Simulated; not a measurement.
# Rutile PbO2

Computed with BLYP (PAW).

Run with plane-wave cutoff 520 eV, 12×12×16 k mesh (along the axes of the cell as run), Fermi–Dirac smearing 0.05 eV, scalar-relativistic PAW data made under PBE.

Cell (relaxed at this level):

PbO$_{2}$ has the tetragonal space group P4₂/mnm (No. 136), the rutile structure, Pearson symbol tP6. Conventional cell: a = b = 5.160 Å, c = 3.486 Å, α = β = γ = 90.00°. Pb on 2a is coordinated by 6 O at 2.236–2.249 Å (octahedral). O on 4f sees 3 Pb at 2.236–2.249 Å (trigonal planar). (Neighbours: up to the widest gap in distance over summed covalent radii, below 1.35, at either atom; cation-cation and far metal-metal contacts left out.)

For rutile PbO2, the bulk modulus is 92.1 GPa, the smallest direct gap on the k points sampled comes out as 0.03 eV (under three smearing widths, so not firm) and the pressure derivative B′ of the bulk modulus is 6.2.

Note: the cell is over a tenth larger than the published one: the level's own overestimate first of all, though another phase or state, or a fault of the published cell, is possible; the bulk modulus comes from volumes at which shape and atoms were relaxed.

The smallest gap on the k mesh, 0.01 eV (indirect), is no sign of a semiconductor: the bands may touch or cross between the sampled points, so at this level the crystal can't be told from a semimetal. Spin–orbit coupling is not included and can change so small a gap.
